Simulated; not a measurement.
A made-up structure of C3H5O (charge +1), singlet:

```csv
atom,x (Å),y (Å),z (Å)
C1,-0.4449,0.2897,-1.2129
C2,0.4602,-0.2867,-0.1580
C3,0.4061,0.1880,2.2911
O4,0.3828,-0.0980,1.0997
H5,0.1742,0.8532,-1.9136
H6,-0.9189,-0.5334,-1.7500
H7,-1.2052,0.9414,-0.7896
H8,1.2720,-0.9629,-0.4477
H9,-0.1679,-0.4364,2.9269
```

It is relaxed with PBE-D4/def2-SVP and then PBE0-D4/def2-TZVP. Atoms count as bonded within 1.22 times the sum of their covalent radii (H–H: 0.88 Å). The end point is not checked to be a true minimum.

Question: Does its bonding change? (Judge from chemistry; the calculation decides.)

Answer: The calculation gives: No: no bond forms or breaks.

Where it ends: The first stage lowers the energy by 0.19 eV in 8 steps. It ends as C₃H₅O ([CH][O][CH][CH3]), total charge +1:
| atom | x (Å) | y (Å) | z (Å) |
| --- | --- | --- | --- |
| C1 | -0.4317 | 0.2814 | -1.1437 |
| C2 | 0.4880 | -0.3348 | -0.2012 |
| C3 | 0.3853 | 0.2778 | 2.2175 |
| O4 | 0.3543 | -0.1878 | 1.0478 |
| H5 | 0.1598 | 0.8690 | -1.8599 |
| H6 | -0.9154 | -0.5043 | -1.7395 |
| H7 | -1.1801 | 0.9073 | -0.6617 |
| H8 | 1.3229 | -0.9743 | -0.4813 |
| H9 | -0.2245 | -0.3793 | 2.8679 |

Labels in which every atom is bracketed show which atoms are joined, not bond orders.

For scale, one of the runs: PBE0-D4/def2-TZVP relaxation, 154 basis functions, launched by `dft run in.yaml --threads 2 --pin off --events-out ev --progress --plain --max-ram 4352MiB`. Hardware: 2 CPU threads of an Arm Neoverse V2, shared host. Wall time about 40 s.
